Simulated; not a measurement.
# One shape, several levels: triplet PH3

Wanted: a comparison of 6 runs (U-r2SCAN/3-21G, U-r2SCAN0/6-31G, UBHLYP/3-21G, UBLYP/6-31G, UHSE06/3-21G, UBCCD(T)/3-21G) of triplet PH3. 

The calculation is run with an electronic-structure code.

60 further runs of the same task are left out: 2 that didn't finish, 58 set aside as unsound or not needed.

### 1 The molecule

PH3 has 4 atoms, charge 0, and is taken as a triplet. SMILES of the parent species: `P`. The coordinates come from a PBE0-D4/def2-TZVP relaxation. That shape belongs to the parent species and isn't relaxed for this state.

Bond lengths: P1–H2 1.420 Å, P1–H3 1.420 Å, P1–H4 1.420 Å. Angles: H2–P1–H3 93.1°, H2–P1–H4 93.1°, H3–P1–H4 93.1°.

### 2 A single-point energy at U-r2SCAN/3-21G (run 1)

run.yaml reads:

```yaml
basis:
  gaussian:
    orbitals: 3-21G.json
crystal:
  periodic: [false, false, false]
  atoms:
    - {symbol: P, position_ang: [0.346000, -0.326500, -0.332800]}
    - {symbol: H, position_ang: [0.630900, -0.034000, 1.027000]}
    - {symbol: H, position_ang: [-1.005500, -0.663000, -0.057200]}
    - {symbol: H, position_ang: [0.028700, 1.023500, -0.636900]}
magnetization:
  spin_polarized: true
  initial_magnetization: 2
hamiltonian:
  xc: {name: r2SCAN}
accuracy: high
```

The basis set 3-21G is read from a file made from the Basis Set Exchange's data (not shown).

On the command line:

```sh
$ dft run run.yaml --threads 1 --pin off --max-ram 2610MiB --events-out events.jsonl --progress --plain --runs-dir runs
```

What it wrote:

```text
Warning: RAYON_NUM_THREADS=1 ignored (pool sized by the plan → 1); use --threads N
Functional definition: r2SCAN
  name "r2SCAN"
  parameter k0 = 0.174
  parameter k1 = 0.065
  parameter a1 = 4.9479
  exchange = r2scan_x(k0 = k0, k1 = k1, a1 = a1)
  correlation = r2scan_c
373 factors; integrals over basis functions are off by at most 2.1e-9 eV
mean field evaluation 1: about -9281.1796 eV, gradient 3.8e0 eV
mean field evaluation 2: about -9281.3230 eV, gradient 1.7e0 eV
mean field evaluation 4: about -9281.3528 eV, gradient 3.8e-1 eV
mean field evaluation 8: about -9281.3362 eV, gradient 4.4e-2 eV
mean field evaluation 16: about -9281.3366 eV, gradient 3.1e-3 eV
mean field evaluation 32: about -9281.3366 eV, gradient 1.2e-8 eV
mean field evaluation 64: about -9281.3364 eV, gradient 1.1e-3 eV
mean field -9281.33688355 eV, -341.0828393542 hartree, gradient 1.5e-8 eV, S^2 2.003621; 6 other end points of the search recorded, 0 dependent functions left out
reference -9281.33688445 eV, -341.0828393874 hartree; 10, 8 occupied and 9, 11 virtual orbitals, 373 factors
Total energy: -9281.33688445 eV, -341.0828393874 hartree
```

It took 17 s on 1 thread of Arm Neoverse V1, shared host; peak memory 0.17 GiB.

### 3 The energy at U-r2SCAN0/6-31G (run 2)

job.yaml reads:

```yaml
crystal:
  periodic: [false, false, false]
  atoms:
    - {symbol: P, position_ang: [0.346000, -0.326500, -0.332800]}
    - {symbol: H, position_ang: [0.630900, -0.034000, 1.027000]}
    - {symbol: H, position_ang: [-1.005500, -0.663000, -0.057200]}
    - {symbol: H, position_ang: [0.028700, 1.023500, -0.636900]}
basis:
  gaussian:
    orbitals: 6-31G
magnetization:
  spin_polarized: true
  initial_magnetization: 2
hamiltonian:
  xc: {name: r2SCAN0}
accuracy: high
```

On the command line:

```sh
$ dft run job.yaml --threads 1 --pin off --max-ram 2610MiB --events-out events.jsonl --progress --plain --runs-dir runs
```

What it wrote:

```text
Warning: RAYON_NUM_THREADS=1 ignored (pool sized by the plan → 1); use --threads N
Functional definition: r2SCAN0
  name "r2SCAN0"
  parameter a = 0.25
[... 3 set-up lines as earlier in the session ...]
  exchange = (1 - a)*r2scan_x(k0 = k0, k1 = k1, a1 = a1) + a*exact_x
[... 1 set-up line as earlier in the session ...]
408 factors; integrals over basis functions are off by at most 3.9e-9 eV
mean field evaluation 1: about -9327.9636 eV, gradient 3.3e0 eV
mean field evaluation 2: about -9328.1009 eV, gradient 1.2e0 eV
mean field evaluation 4: about -9328.2230 eV, gradient 5.7e-1 eV
mean field evaluation 8: about -9328.2312 eV, gradient 4.8e-2 eV
mean field evaluation 16: about -9328.2314 eV, gradient 7.7e-3 eV
mean field evaluation 32: about -9328.2350 eV, gradient 9.9e-6 eV
mean field evaluation 64: about -9328.2227 eV, gradient 1.9e-1 eV
mean field -9328.23533597 eV, -342.8063256918 hartree, gradient 8.0e-8 eV, S^2 2.004260; 4 other end points of the search recorded, 0 dependent functions left out
reference -9328.23533702 eV, -342.8063257305 hartree; 10, 8 occupied and 9, 11 virtual orbitals, 408 factors
Total energy: -9328.23533702 eV, -342.8063257305 hartree
```

Wall time 26 s (1 thread of Arm Neoverse V1, shared host); peak memory 0.17 GiB.

Runs 3 to 5 aren't shown in full; the table further down has their settings and results.

### 4 A single-point energy at UBCCD(T)/3-21G (run 6)

job.yaml, as its differences from that of step 3:

```diff
@@ -9,3 +9,5 @@
   gaussian:
-    orbitals: 6-31G
+    orbitals: 3-21G.json
+scf:
+  omitted_lower_state_checks: [cluster_reference, increment]
 magnetization:
@@ -13,4 +15,5 @@
   initial_magnetization: 2
-hamiltonian:
-  xc: {name: r2SCAN0}
 accuracy: high
+correlation:
+  method: bccd_t
+  frozen_orbitals: {H: 0, P: 5}
```

The basis set 3-21G is read from a file made from the Basis Set Exchange's data (not shown).

On the command line:

```sh
$ dft run job.yaml --threads 1 --pin off --max-ram 2610MiB --events-out events.jsonl --progress --plain --runs-dir runs
```

What it wrote:

```text
Warning: RAYON_NUM_THREADS=1 ignored (pool sized by the plan → 1); use --threads N
[... 13 lines left out ...]
5 core orbitals not correlated: weight in the atoms' cores, before any rotation towards them, 1.000 or more for the frozen orbitals, at most 0.000 for the correlated occupied ones
[... 48 lines left out ...]
Total energy: -9266.81895591 eV, -340.5493153542 hartree
Checks for a lower state left out: cluster_reference, increment
```

Run time: 0.44 s. Hardware: 1 thread of Arm Neoverse V1, shared host.

### 5 The series

```
run            level  frozen core orbitals  energy (Eh)   ⟨S²⟩  wall time
  1   U-r2SCAN/3-21G                     –  -341.082839  2.004       17 s
  2  U-r2SCAN0/6-31G                     –  -342.806326  2.004       26 s
  3     UBHLYP/3-21G                     –  -341.120856  2.003      4.5 s
  4      UBLYP/6-31G                     –  -342.831970  2.002       12 s
  5     UHSE06/3-21G                     –  -340.987961  2.003       11 s
  6   UBCCD(T)/3-21G                     5  -340.549315  2.011     0.44 s
```

### 6 What came out

```
                                          quantity          value
                               run 6: total energy  -340.54932 Eh
run 6: correlation energy (5 core orbitals frozen)      -76.3 mEh
                             run 6: (T) correction      -1.08 mEh
          run 6: ⟨S²⟩ of the reference determinant          2.011
```

Totals of different functionals can't be ranked against each other. All runs together took 70 s, the longest 26 s.
